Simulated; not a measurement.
We consider 1T (CdI2-type) VS2, described by RPBE (PAW).

Numerical settings: plane-wave cutoff 520 eV, spin-polarised start, scalar-relativistic PAW data made under PBE.

Computed at the level's own relaxed cell.

Q: Estimate the volume per atom that the calculation returns.

A: 
- volume per atom = 23.88 Å³/atom

Note: the magnetic order was assumed, not searched for or taken from measurement; the cell comes from a level without a dispersion term, which matters for the spacing of layers, chains or molecules; the relaxation could not lower the start's symmetry, so the cell can be a saddle point above a distorted one; the cell has widely spaced layers and the level no dispersion term, so their spacing and the moduli can rest on weak binding.

Computing time: around 30 core-minutes (rough).
